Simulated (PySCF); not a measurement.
# One shape, several levels: singlet H2NO+

Aim: a comparison of 6 runs (B2PLYP/STO-3G, B3LYP/STO-3G, PBE/STO-3G, r2SCAN/STO-3G, wB97X-V/STO-3G, CCSDT/STO-3G) of singlet H2NO+. 

Program for the calculation: PySCF 2.14.0.

12 further runs of the same task are left out: 3 that didn't finish, 9 set aside as unsound or not needed.

## Step 1: The structure to begin with

H2NO+ has 4 atoms, charge +1, and is taken as a singlet. SMILES of the parent species: `N[O]`. The shape is that of a GFN2-xTB optimisation. That shape belongs to the parent species and isn't relaxed for this state.

Bond lengths: N1–O2 1.277 Å, N1–H3 1.017 Å, N1–H4 1.017 Å. Angles: O2–N1–H3 118.4°, O2–N1–H4 118.4°, H3–N1–H4 119.4°.

## Step 2: The energy at B2PLYP/STO-3G (run 1)

job.py

```python
from pyscf import gto, dft, mp

molecule = gto.Mole()
molecule.atom = [
    ('N', (-0.015110, 0.041110, -0.107550)),
    ('O', (0.804330, 0.357230, 0.819800)),
    ('H', (-0.968410, 0.390510, -0.050090)),
    ('H', (0.179190, -0.788850, -0.662160)),
]
molecule.verbose = 3
molecule.basis = 'sto-3g'
molecule.max_memory = 1860
molecule.charge = 1
molecule.build()

calc0 = dft.RKS(molecule, xc='0.53*HF + 0.47*B88, 0.73*LYP')
calc0.grids.level = 5
calc0.conv_tol = 1e-10
calc0.kernel()
if not calc0.converged:
    calc0 = calc0.newton().run(calc0.mo_coeff, calc0.mo_occ)

pt = mp.MP2(calc0, frozen=2).run()
e_tot = calc0.e_tot + 0.27 * pt.e_corr
print('PT2 part  %.8f' % (0.27 * pt.e_corr))
print('E = %.10f Eh' % e_tot)
```

Command:

```console
$ OMP_NUM_THREADS=1 python job.py
```

What it wrote:

```text
converged SCF energy = -128.808210543778
E(RMP2) = -129.001780220884  E_corr = -0.193569677105975
E(SCS-RMP2) = -129.009556602488  E_corr = -0.201346058710342
PT2 part  -0.05226381
E = -128.8604743566 Eh
```

It took 1.8 s on 1 thread of Arm Neoverse V1, shared host; peak memory 0.17 GiB.

## Step 3: The energy at B3LYP/STO-3G (run 2)

mol.xyz

```xyz
4
H2NO
N     -0.015110     0.041110    -0.107550
O      0.804330     0.357230     0.819800
H     -0.968410     0.390510    -0.050090
H      0.179190    -0.788850    -0.662160
```

calc.py

```python
from pyscf import gto, dft

mol = gto.M(
    atom='mol.xyz',
    max_memory=1860,
    basis='sto-3g',
    spin=0,
    charge=1,
    verbose=3,
)

myscf = dft.RKS(mol)
myscf.xc = 'b3lyp'
myscf.grids.level = 5
myscf.conv_tol = 1e-10
myscf.kernel()
if not myscf.converged:
    myscf = myscf.newton().run(myscf.mo_coeff, myscf.mo_occ)

energy = myscf.e_tot
print(f'total energy: {energy:.8f} hartree')
```

Command:

```console
$ OMP_NUM_THREADS=1 python calc.py
```

What it wrote:

```text
converged SCF energy = -129.015147923176
total energy: -129.01514792 hartree
```

Wall time 1.8 s (1 thread of Arm Neoverse V1, shared host); peak memory 0.17 GiB.

Run 3 isn't shown in full; the table further down has it.

## Step 4: A single-point energy at r2SCAN/STO-3G (run 4)

input.py

```python
from pyscf import gto, dft

system = gto.M(
    atom=[
    ('N', (-0.015110, 0.041110, -0.107550)),
    ('O', (0.804330, 0.357230, 0.819800)),
    ('H', (-0.968410, 0.390510, -0.050090)),
    ('H', (0.179190, -0.788850, -0.662160)),
],
    verbose=4,
    basis='sto-3g',
    spin=0,
    max_memory=1860,
    charge=1,
)

calc0 = dft.RKS(system)
calc0.xc = 'r2scan'
calc0.conv_tol = 1e-10
calc0.grids.level = 5
calc0.kernel()
if not calc0.converged:
    calc0 = calc0.newton().run(calc0.mo_coeff, calc0.mo_occ)

energy = calc0.e_tot
print('Final energy', energy)
```

Command:

```console
$ OMP_NUM_THREADS=1 python input.py
```

What it wrote:

```text
PySCF version 2.14.0

[... 73 lines left out ...]
converged SCF energy = -128.977105001443
Final energy -128.97710500144274
```

Run time: 2.4 s. Hardware: 1 thread of Arm Neoverse V1, shared host; peak memory 0.17 GiB.

Run 5 isn't shown in full; the table further down has it.

## Step 5: A single-point energy at CCSDT/STO-3G (run 6)

input.py

```python
from pyscf import gto, cc

system = gto.M(
    atom=[
    ('N', (-0.015110, 0.041110, -0.107550)),
    ('O', (0.804330, 0.357230, 0.819800)),
    ('H', (-0.968410, 0.390510, -0.050090)),
    ('H', (0.179190, -0.788850, -0.662160)),
],
    charge=1,
    basis='sto-3g',
    max_memory=1860,
    spin=0,
    verbose=3,
)

mf = system.RHF()
mf.conv_tol = 1e-10
mf.kernel()
if not mf.converged:
    mf = mf.newton().run(mf.mo_coeff, mf.mo_occ)

mycc = cc.CCSDT(mf, frozen=2)
mycc.kernel()
e_tot = mycc.e_tot
print(f'total energy: {e_tot:.8f} hartree')
```

Command:

```console
$ OMP_NUM_THREADS=1 python input.py
```

What it wrote:

```text
converged SCF energy = -128.386268890567
_make_eris_incore_RCCSDT

WARN: A large `blksize` is being used, which may cause large memory consumption
      for storing contraction intermediates. If memory is sufficient, consider using
      `pyscf.cc.rccsdt_highm.RCCSDT` instead.

WARN: A large `blksize_oovv` is being used, which may cause large memory consumption
      for storing contraction intermediates. If memory is sufficient, consider using
      `pyscf.cc.rccsdt_highm.RCCSDT` instead.

WARN: A large `blksize_oooo` is being used, which may cause large memory consumption
      for storing contraction intermediates. If memory is sufficient, consider using
      `pyscf.cc.rccsdt_highm.RCCSDT` instead.

RCCSDT converged
E(RCCSDT) = -128.5569070220062   E_corr = -0.1706381314391485
E_corr(same-spin) = -0.0190013429480857
E_corr(oppo-spin) = -0.151636788491063
total energy: -128.55690702 hartree
```

Wall time 1.1 s (1 thread of Arm Neoverse V1, shared host); peak memory 0.12 GiB.

## Step 6: Overview of the runs

| run | level | frozen core orbitals | nlc grid | energy (Eh) | HOMO energy (eV) | LUMO energy (eV) | HOMO–LUMO gap (eV) | wall time |
| --- | --- | --- | --- | --- | --- | --- | --- | --- |
| 1 | B2PLYP/STO-3G | 2 | – | -128.860474 | -19.16 | -9.91 | 9.25 | 1.8 s |
| 2 | B3LYP/STO-3G | – | – | -129.015148 | -16.52 | -12.30 | 4.22 | 1.8 s |
| 3 | PBE/STO-3G | – | – | -128.892628 | -14.52 | -13.43 | 1.09 | 1.8 s |
| 4 | r2SCAN/STO-3G | – | – | -128.977105 | -15.08 | -13.34 | 1.74 | 2.4 s |
| 5 | wB97X-V/STO-3G | – | 1 | -129.002031 | -19.40 | -9.24 | 10.16 | 10 s |
| 6 | CCSDT/STO-3G | 2 | – | -128.556907 | -22.87 | -6.40 | 16.47 | 1.1 s |

## Step 7: Results

| quantity | value |
| --- | --- |
| run 6: total energy | -128.55691 Eh |
| run 6: HOMO energy (Hartree–Fock orbitals) | -22.87 eV |
| run 6: LUMO energy (Hartree–Fock orbitals) | -6.40 eV |
| run 6: HOMO–LUMO gap (Hartree–Fock orbitals) | 16.47 eV |
| run 6: correlation energy (2 core orbitals frozen) | -170.6 mEh |
| run 6: T1 diagnostic | 0.023 |

In words: Over runs 1, 2, 3, 4, 5 the HOMO–LUMO gap runs from 1.09 eV (PBE/STO-3G) to 10.16 eV (wB97X-V/STO-3G). Totals of different functionals can't be ranked against each other. In runs 1, 2, 3, 4, 5, 6 the basis is minimal, so the values are rough. All runs together took 19 s, the longest 10 s.
